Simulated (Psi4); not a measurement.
**BNH4S (SMILES NBS) at SCAN/def2-SVP (density fitting with def2-universal-jkfit, sweep point 3)**

Aim: the vertical singlet–triplet gap of BNH4S at SCAN/def2-SVP (density fitting with def2-universal-jkfit, sweep point 3), from 2 runs. 

The results are computed with Psi4 1.11.

4 further runs of the same task are left out: 4 that didn't finish.

### 1 Starting point

BNH4S has 7 atoms, charge 0, and is taken as a singlet. SMILES: `NBS`. The shape is that of a PBE0-D4/def2-TZVP optimisation. This is one conformer, not always the lowest.

Bond lengths: N1–B2 1.391 Å, B2–S3 1.816 Å, N1–H4 1.006 Å, N1–H5 1.004 Å, B2–H6 1.194 Å, S3–H7 1.339 Å. Angles: N1–B2–S3 120.0°, N1–B2–H6 119.9°, S3–B2–H6 120.1°, B2–N1–H4 124.2°, B2–N1–H5 121.9°, B2–S3–H7 96.3°, H4–N1–H5 113.8°.

### 2 The energy at SCAN/def2-SVP (density fitting with def2-universal-jkfit, sweep point 3)

job.inp

```
memory 1600 mb

molecule {
  N     -0.919200     0.393200    -0.612100
  B      0.157000     0.144300     0.234100
  S      1.088800    -1.407600     0.086000
  H     -1.235600    -0.240300    -1.326500
  H     -1.454400     1.241200    -0.555600
  H      0.466100     0.952200     1.056600
  H      1.958600    -1.151000     1.071800
  symmetry c1
}

set {
  basis def2-SVP
  puream true
  scf_type df
  dft_radial_points 99
  dft_spherical_points 590
  df_basis_scf def2-universal-jkfit
}

energy_value = energy('scan')
print_variables()
```

Started as:

```console
$ psi4 -n 1 job.inp job.out
```

job.out (excerpt; [...] marks lines left out):

```text
[...]
  Running in c1 symmetry.
[...]
  Nuclear repulsion =   89.580008286477721
[...]
  Multiplicity = 1
[...]
  Nalpha       = 16
  Nbeta        = 16
[...]
    Number of basis functions: 66
[...]
   @DF-RKS iter   1:  -479.77427489839960   -1.03807e-01   1.19212e-02 ADIIS/DIIS
[...]
   @DF-RKS iter   9:  -480.07581678534859   -3.40331e-08   3.69465e-07 DIIS
[...]
    Orbital Energies [Eh]
    ---------------------
    Doubly Occupied:
       1A    -88.490980     2A    -14.168489     3A     -7.844485
       4A     -6.643499     5A     -5.794910     6A     -5.790541
       7A     -5.787178     8A     -0.828993     9A     -0.686633
      10A     -0.487097    11A     -0.483595    12A     -0.371236
      13A     -0.363093    14A     -0.289600    15A     -0.276709
      16A     -0.222156
[...]
  @DF-RKS Final Energy:  -480.07581678534859
   => Energetics <=
    Nuclear Repulsion Energy =             89.5800082864777210
    One-Electron Energy =                -837.8100724892901781
    Two-Electron Energy =                 306.3315033817103767
    DFT Exchange-Correlation Energy =     -38.1772559642465623
    Empirical Dispersion Energy =           0.0000000000000000
    VV10 Nonlocal Energy =                  0.0000000000000000
    Total Energy =                       -480.0758167853485929
[...]
 Multipole Moments:
 ------------------------------------------------------------------------------------
     Multipole            Electronic (a.u.)      Nuclear  (a.u.)        Total (a.u.)
 ------------------------------------------------------------------------------------
 L = 1.  Multiply by 2.5417464519 to convert [e a0] to [Debye]
 Dipole X            :          0.9449346           -1.4484414           -0.5035068
 Dipole Y            :         -1.8488075            2.2905783            0.4417708
 Dipole Z            :         -0.3315131            0.1501570           -0.1813561
 Magnitude           :                                                    0.6939528
[...]
```

Run time: 13 s. Hardware: 1 thread of Intel Xeon 6975P-C (Granite Rapids), shared host; peak memory 1 GiB.

### 3 The triplet at the same level

job.in

```
memory 1.6 GB

molecule molecule1 {
  0 3
  N     -0.919200     0.393200    -0.612100
  B      0.157000     0.144300     0.234100
  S      1.088800    -1.407600     0.086000
  H     -1.235600    -0.240300    -1.326500
  H     -1.454400     1.241200    -0.555600
  H      0.466100     0.952200     1.056600
  H      1.958600    -1.151000     1.071800
  units angstrom
  symmetry c1
}

set basis def2-SVP
set reference uks
set puream true
set scf_type df
set dft_radial_points 99
set dft_spherical_points 590
set df_basis_scf def2-universal-jkfit
set maxiter 150

E, wfn = energy("scan", return_wfn=True)
```

Started as:

```console
$ psi4 -n 1 job.in job.out
```

job.out (excerpt; [...] marks lines left out):

```text
[...]
  Running in c1 symmetry.
[...]
  Nuclear repulsion =   89.580008286477721
[...]
  Multiplicity = 3
[...]
  Nalpha       = 17
  Nbeta        = 15
[...]
    Number of basis functions: 66
[...]
   @DF-UKS iter   1:  -479.43643128684823    2.34037e-01   1.33366e-02 DIIS/ADIIS
[...]
   @DF-UKS iter  14:  -479.87241316742541   -3.79663e-09   2.19587e-07 DIIS
[...]
   @S^2 Observed:                2.009228095E+00
[...]
    Orbital Energies [Eh]
    ---------------------
    Alpha Occupied:
       1A    -88.542915     2A    -14.212866     3A     -7.892982
       4A     -6.579167     5A     -5.843434     6A     -5.841753
       7A     -5.836325     8A     -0.866445     9A     -0.724270
      10A     -0.511269    11A     -0.500194    12A     -0.398019
      13A     -0.357946    14A     -0.341451    15A     -0.283713
      16A     -0.269231    17A     -0.027927
    Alpha Virtual:
      18A      0.005116    19A      0.061344    20A      0.095517
      21A      0.126880    22A      0.181281    23A      0.212632
      24A      0.244912    25A      0.299307    26A      0.311688
[...]
  @DF-UKS Final Energy:  -479.87241316742541
   => Energetics <=
    Nuclear Repulsion Energy =             89.5800082864777210
    One-Electron Energy =                -836.9740916747698520
    Two-Electron Energy =                 305.6763017080066902
    DFT Exchange-Correlation Energy =     -38.1546314871400369
    Empirical Dispersion Energy =           0.0000000000000000
    VV10 Nonlocal Energy =                  0.0000000000000000
    Total Energy =                       -479.8724131674254068
[...]
 Multipole Moments:
 ------------------------------------------------------------------------------------
     Multipole            Electronic (a.u.)      Nuclear  (a.u.)        Total (a.u.)
 ------------------------------------------------------------------------------------
 L = 1.  Multiply by 2.5417464519 to convert [e a0] to [Debye]
 Dipole X            :          0.9073810           -1.4484414           -0.5410603
 Dipole Y            :         -2.5265746            2.2905783           -0.2359964
 Dipole Z            :         -0.8134898            0.1501570           -0.6633328
 Magnitude           :                                                    0.8879476
[...]
```

Wall time 26 s (1 thread of Intel Xeon 6975P-C (Granite Rapids), shared host); peak memory 1 GiB.

### 4 Outcome

Level: SCAN/def2-SVP (density fitting with def2-universal-jkfit, sweep point 3).

| quantity | value |
| --- | --- |
| singlet: total energy | -480.07582 Eh |
| singlet: dipole moment | 1.76 D |
| singlet: HOMO energy | -6.05 eV |
| singlet: LUMO energy | 0.18 eV |
| singlet: HOMO–LUMO gap | 6.22 eV |
| triplet: total energy | -479.87241 Eh |
| triplet: dipole moment | 2.26 D |
| triplet: HOMO energy (highest over α and β) | -0.76 eV |
| triplet: ⟨S²⟩ | 2.009 |
| vertical energy of the triplet above the singlet | 5.535 eV |

What this shows: At this shape the triplet lies 5.53 eV (534 kJ/mol) above the singlet.
